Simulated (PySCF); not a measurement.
Lewis adducts of In(Cl)3. Gas-phase values, no solvent. One relaxed conformer stands for each flexible species; it need not be the lowest. Strings in code marks are SMILES. In the def2 sets, heavy atoms carry core potentials. Quantity: electronic binding energy of the ligand (relaxed singlet parts, no counterpoise or zero-point term). Level 1: PBE-D3(BJ)/def2-TZVP // B3LYP-D3(BJ)/def2-SVP (PySCF). Level 2: B3LYP-D3(BJ)/def2-TZVP // B3LYP-D3(BJ)/def2-SVP (PySCF). B3LYP has the VWN-RPA correlation part, as in Gaussian.

| case | level 1 (kcal/mol) | level 2 (kcal/mol) |
|---|---|---|
| CH3CN: [In(Cl)3(CH3CN)] | 19.5 | 21.0 |
| CH3OH: [In(Cl)3(CH3OH)] | 21.5 | withheld |
| O(CH3)2: [In(Cl)3(O(CH3)2)] | 22.0 | 24.7 |
| NH3: [In(Cl)3(NH3)] | 29.7 | 30.7 |
| pyridine: [In(Cl)3(pyridine)] | 31.5 | 33.7 |
| N(CH3)3: [In(Cl)3(N(CH3)3)] | 34.8 | 37.4 |

### Question
Fit level 2 = a + b·x to the 5 complete rows by least squares, with x = level 1 in kcal/mol. Give a, b and the rms residual, and predict the withheld value.

### Answer
Means of the 5 rows: x̄ = 27.5, ȳ = 29.5 kcal/mol. Σ(x − x̄)² = 168.38 and Σ(x − x̄)(y − ȳ) = 171.51, so b = 1.019 and a = ȳ − b·x̄ = 1.48 kcal/mol. The rms residual is 0.65 kcal/mol. At x = 21.5 the line gives 23.4 kcal/mol. The run for CH3OH: [In(Cl)3(CH3OH)] gave 23.1 kcal/mol, so the line is off by 0.3 kcal/mol, within twice the rms residual.

Codes: PySCF.
